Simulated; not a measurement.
GeSe (Pnma, No. 62) was calculated with r²SCAN0 (PAW).

Run with plane-wave cutoff 520 eV, 2×6×6 k mesh (along the axes of the cell as run), Fermi–Dirac smearing 0.01 eV, scalar-relativistic PAW data made under PBE.

Cell (relaxed with PBEsol):

```
GeSe
1.0
   10.70656     0.00000     0.00000
    0.00000     3.85104     0.00000
    0.00000     0.00000     4.27267
Ge Se
4 4
Direct
  0.11900   0.25000   0.10744
  0.88100   0.75000   0.89256
  0.38100   0.75000   0.60744
  0.61900   0.25000   0.39256
  0.85564   0.25000   0.49400
  0.14436   0.75000   0.50600
  0.64436   0.75000   0.99400
  0.35564   0.25000   0.00600
```

Task: Predict the band gap and smallest direct gap on the k points sampled.

Result: 
* **band gap**: 1.67 eV (indirect)
* **smallest direct gap on the k points sampled**: 2.11 eV

Note: the cell comes from a level without a dispersion term, which matters for the spacing of layers, chains or molecules; cell and atoms aren't relaxed at this level (largest force component 0.37 eV/Å, pressure 1.1 GPa).

Spin–orbit coupling is not included.

Static lattice: no zero-point or thermal effects.

It cost about 10 core-minutes (a rough figure) of CPU time.
